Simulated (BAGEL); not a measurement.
# HF/STO-3G (density fitting with qzvpp-jkfit) run of C2H8N+ (SMILES C[NH2+]C)

Aim: the vertical singlet–triplet gap of C2H8N+ at HF/STO-3G (density fitting with qzvpp-jkfit), from 2 runs. 

The results are computed with BAGEL 1.2.2.

6 further runs of the same task are left out: 5 that didn't finish, 1 set aside as unsound or not needed. Runs told in other sessions of the task aren't counted.

### 1 Starting point

C2H8N+: 11 atoms, total charge +1, spin state singlet. As SMILES, `C[NH2+]C`. The coordinates come from a PBE0-D4/def2-TZVP relaxation.

Bond lengths: C1–N2 1.490 Å, N2–C3 1.491 Å, C1–H4 1.088 Å, C1–H5 1.088 Å, C1–H6 1.088 Å, N2–H7 1.022 Å, N2–H8 1.022 Å, C3–H9 1.088 Å, C3–H10 1.088 Å, C3–H11 1.088 Å. Some angles: C1–N2–C3 114.0°, C1–N2–H7 109.2°, C1–N2–H8 109.2°, C3–N2–H7 109.2°, C3–N2–H8 109.2°, N2–C1–H4 109.1°, N2–C1–H5 108.5°, N2–C1–H6 108.5°, N2–C3–H9 109.1°, N2–C3–H10 108.5°.

### 2 The energy at HF/STO-3G (density fitting with qzvpp-jkfit)

Contents of calc.json:

```json
{ "bagel" : [

{
  "title" : "molecule",
  "basis" : "sto-3g",
  "df_basis" : "qzvpp-jkfit",
  "angstrom" : true,
  "geometry" : [
    { "atom" : "C", "xyz" : [      -0.830200,       0.405800,      -0.871900 ] },
    { "atom" : "N", "xyz" : [      -0.352800,      -0.315000,       0.342200 ] },
    { "atom" : "C", "xyz" : [       1.106300,      -0.159300,       0.604100 ] },
    { "atom" : "H", "xyz" : [      -1.899900,       0.240400,      -0.986300 ] },
    { "atom" : "H", "xyz" : [      -0.294300,       0.019500,      -1.736500 ] },
    { "atom" : "H", "xyz" : [      -0.623900,       1.467000,      -0.747600 ] },
    { "atom" : "H", "xyz" : [      -0.876800,       0.013700,       1.155600 ] },
    { "atom" : "H", "xyz" : [      -0.573400,      -1.308600,       0.251100 ] },
    { "atom" : "H", "xyz" : [       1.367900,      -0.715400,       1.502500 ] },
    { "atom" : "H", "xyz" : [       1.322400,       0.898600,       0.739100 ] },
    { "atom" : "H", "xyz" : [       1.654600,      -0.546600,      -0.252300 ] }
  ]
},

{ "title" : "hf", "charge" : 1 },

{ "title" : "print", "file" : "orbitals.molden", "orbitals" : true }

]}
```

The run is started by

```
$ BAGEL_NUM_THREADS=1 BAGEL calc.json > calc.out
```

Standard output:

```text
* using 1 threads per process

  ===============================================================
  ===============================================================

  *** Geometry ***

  { "atom" : "C", "xyz" : [     -1.568851,      0.766851,     -1.647652 ] },
  { "atom" : "N", "xyz" : [     -0.666695,     -0.595264,      0.646664 ] },
  { "atom" : "C", "xyz" : [      2.090604,     -0.301033,      1.141584 ] },
  { "atom" : "H", "xyz" : [     -3.590291,      0.454290,     -1.863837 ] },
  { "atom" : "H", "xyz" : [     -0.556146,      0.036850,     -3.281509 ] },
  { "atom" : "H", "xyz" : [     -1.179000,      2.772228,     -1.412759 ] },
  { "atom" : "H", "xyz" : [     -1.656912,      0.025889,      2.183768 ] },
  { "atom" : "H", "xyz" : [     -1.083569,     -2.472896,      0.474510 ] },
  { "atom" : "H", "xyz" : [      2.584956,     -1.351910,      2.839314 ] },
  { "atom" : "H", "xyz" : [      2.498974,      1.698108,      1.396697 ] },
  { "atom" : "H", "xyz" : [      3.126741,     -1.032924,     -0.476778 ] },

  Number of auxiliary basis functions:      371

  Since a DF basis is specified, we compute 2- and 3-index integrals:
    o Being stored without compression. Storage requirement is 0.002 GB

  Number of basis functions:       23
  Number of electrons      :       27

    * METHOD: MOLECULE                             0.08

  *** RHF ***

  === Nuclear Repulsion ===
    91.4359375347

      * DIIS with orbital gradients will be used.

  === RHF iteration (sto-3g) ===
      0       -132.98920377          0.01800238           0.00
      1       -133.04386794          0.00494723           0.00
      2       -133.04754202          0.00097533           0.00
      3       -133.04774818          0.00015370           0.00
      4       -133.04775228          0.00002095           0.00
      5       -133.04775237          0.00000259           0.00
      6       -133.04775237          0.00000048           0.00
      7       -133.04775237          0.00000005           0.00
      8       -133.04775237          0.00000001           0.00
      9       -133.04775237          0.00000000           0.00
    * SCF iteration converged.

    * Permanent dipole moment:
           (    0.429764,     0.383799,    -0.417002) a.u.

    * METHOD: HF                                   0.08

    * METHOD: PRINT                                0.00

  ===============================================================
```

Wall time 0.34 s (1 thread of AMD EPYC 9B14 (Zen 4), shared host).

### 3 The triplet

Contents of hf.json:

```json
{ "bagel" : [

{
  "title" : "molecule",
  "basis" : "sto-3g",
  "df_basis" : "qzvpp-jkfit",
  "angstrom" : true,
  "geometry" : [
    { "atom" : "C", "xyz" : [      -0.830200,       0.405800,      -0.871900 ] },
    { "atom" : "N", "xyz" : [      -0.352800,      -0.315000,       0.342200 ] },
    { "atom" : "C", "xyz" : [       1.106300,      -0.159300,       0.604100 ] },
    { "atom" : "H", "xyz" : [      -1.899900,       0.240400,      -0.986300 ] },
    { "atom" : "H", "xyz" : [      -0.294300,       0.019500,      -1.736500 ] },
    { "atom" : "H", "xyz" : [      -0.623900,       1.467000,      -0.747600 ] },
    { "atom" : "H", "xyz" : [      -0.876800,       0.013700,       1.155600 ] },
    { "atom" : "H", "xyz" : [      -0.573400,      -1.308600,       0.251100 ] },
    { "atom" : "H", "xyz" : [       1.367900,      -0.715400,       1.502500 ] },
    { "atom" : "H", "xyz" : [       1.322400,       0.898600,       0.739100 ] },
    { "atom" : "H", "xyz" : [       1.654600,      -0.546600,      -0.252300 ] }
  ]
},

{
  "title" : "uhf",
  "charge" : 1,
  "nopen" : 2
},

{
  "title" : "print",
  "file" : "orbitals.molden",
  "orbitals" : true
}

]}
```

The run is started by

```
$ BAGEL_NUM_THREADS=1 BAGEL hf.json > hf.out
```

Standard output:

```text
* using 1 threads per process

  ===============================================================
  ===============================================================

  *** Geometry ***

  { "atom" : "C", "xyz" : [     -1.568851,      0.766851,     -1.647652 ] },
  { "atom" : "N", "xyz" : [     -0.666695,     -0.595264,      0.646664 ] },
  { "atom" : "C", "xyz" : [      2.090604,     -0.301033,      1.141584 ] },
  { "atom" : "H", "xyz" : [     -3.590291,      0.454290,     -1.863837 ] },
  { "atom" : "H", "xyz" : [     -0.556146,      0.036850,     -3.281509 ] },
  { "atom" : "H", "xyz" : [     -1.179000,      2.772228,     -1.412759 ] },
  { "atom" : "H", "xyz" : [     -1.656912,      0.025889,      2.183768 ] },
  { "atom" : "H", "xyz" : [     -1.083569,     -2.472896,      0.474510 ] },
  { "atom" : "H", "xyz" : [      2.584956,     -1.351910,      2.839314 ] },
  { "atom" : "H", "xyz" : [      2.498974,      1.698108,      1.396697 ] },
  { "atom" : "H", "xyz" : [      3.126741,     -1.032924,     -0.476778 ] },

  Number of auxiliary basis functions:      371

  Since a DF basis is specified, we compute 2- and 3-index integrals:
    o Being stored without compression. Storage requirement is 0.002 GB

  Number of basis functions:       23
  Number of electrons      :       27

    * METHOD: MOLECULE                             0.07

  *** Open-shell HF ***

  === Nuclear Repulsion ===
    91.4359375347

      * DIIS with orbital gradients will be used.

  === UHF iteration (sto-3g) ===
      0       -132.37419042          0.02457129           0.01
      1       -132.41877540          0.00817377           0.01
      2       -132.42750124          0.00330280           0.01
      3       -132.43121853          0.00236342           0.01
      4       -132.43480406          0.00149539           0.01
      5       -132.43683558          0.00073671           0.01
      6       -132.43696807          0.00047784           0.01
      7       -132.43703743          0.00032745           0.01
      8       -132.43714528          0.00021626           0.01
      9       -132.43719191          0.00023545           0.01
     10       -132.43717699          0.00020616           0.01
     11       -132.43717542          0.00013702           0.01
     12       -132.43717477          0.00005008           0.01
     13       -132.43717600          0.00001960           0.01
     14       -132.43717622          0.00001005           0.01
     15       -132.43717625          0.00000363           0.01
     16       -132.43717626          0.00000226           0.01
     17       -132.43717626          0.00000137           0.01
     18       -132.43717626          0.00000086           0.01
     19       -132.43717627          0.00000067           0.01
     20       -132.43717627          0.00000058           0.01
     21       -132.43717627          0.00000043           0.01
     22       -132.43717627          0.00000029           0.01
     23       -132.43717627          0.00000030           0.01
     24       -132.43717627          0.00000029           0.01
     25       -132.43717627          0.00000028           0.01
     26       -132.43717627          0.00000020           0.01
     27       -132.43717627          0.00000015           0.01
     28       -132.43717627          0.00000010           0.01
     29       -132.43717627          0.00000007           0.01
     30       -132.43717627          0.00000004           0.01
     31       -132.43717627          0.00000002           0.01
     32       -132.43717627          0.00000001           0.01
    * SCF iteration converged.

    * S^2 (UHF) is 2.0117

    * Permanent dipole moment:
           (    0.640667,     0.570946,    -0.619876) a.u.

    * METHOD: UHF                                  0.28

    * METHOD: PRINT                                0.00

  ===============================================================
```

Run time: 0.54 s. Hardware: 1 thread of AMD EPYC 9B14 (Zen 4), shared host.

### 4 Outcome

Level: HF/STO-3G (density fitting with qzvpp-jkfit).

| quantity | value |
| --- | --- |
| singlet: total energy | -133.04775 Eh |
| singlet: HOMO energy | -20.32 eV |
| singlet: LUMO energy | 7.28 eV |
| singlet: HOMO–LUMO gap | 27.60 eV |
| triplet: total energy | -132.43718 Eh |
| triplet: ⟨S²⟩ | 2.012 |
| vertical energy of the triplet above the singlet | 16.615 eV |

What this shows: At this shape the triplet lies 16.61 eV (383 kcal/mol) above the singlet. In a minimal basis such a difference can be off by several eV, whatever the method.
